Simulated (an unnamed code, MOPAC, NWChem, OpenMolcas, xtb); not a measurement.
[CF3]− (SMILES F[C-](F)F): methods side by side

[CF3]−, singlet, SMILES `F[C-](F)F`. Each level relaxes the structure for itself.

Quantity: the zero-point energy at each level's own minimum, in kJ/mol. The values are calculated.

| level | kind | program | value (kJ/mol) |
| --- | --- | --- | --- |
| GFN1-xTB | semi-empirical | xtb | 23.8 |
| PM6-D3 | semi-empirical | MOPAC | 27.8 |
| PM6-D3H4X | semi-empirical | MOPAC | 27.8 |
| PM7 | semi-empirical | MOPAC | 29.7 |
| HF/3-21G | Hartree–Fock | NWChem | 27.7 |
| HF/6-31G* (Cartesian functions) | Hartree–Fock | OpenMolcas | 27.8 |
| HF/cc-pVTZ | Hartree–Fock | OpenMolcas | 27.7 |
| PBE0/def2-SVP | global hybrid | NWChem | 26.2 |
| PBE0-D4/def2-TZVPD | global hybrid | unnamed code | 24.6 |

Harmonic and unscaled. Sets without diffuse functions describe the anion poorly. The values span 23.8 to 29.7 kJ/mol.

Hardware: 1 to 2 threads of various Arm Neoverse and Intel Xeon processors (where recorded). Some shared hosts; development build of the unnamed code.
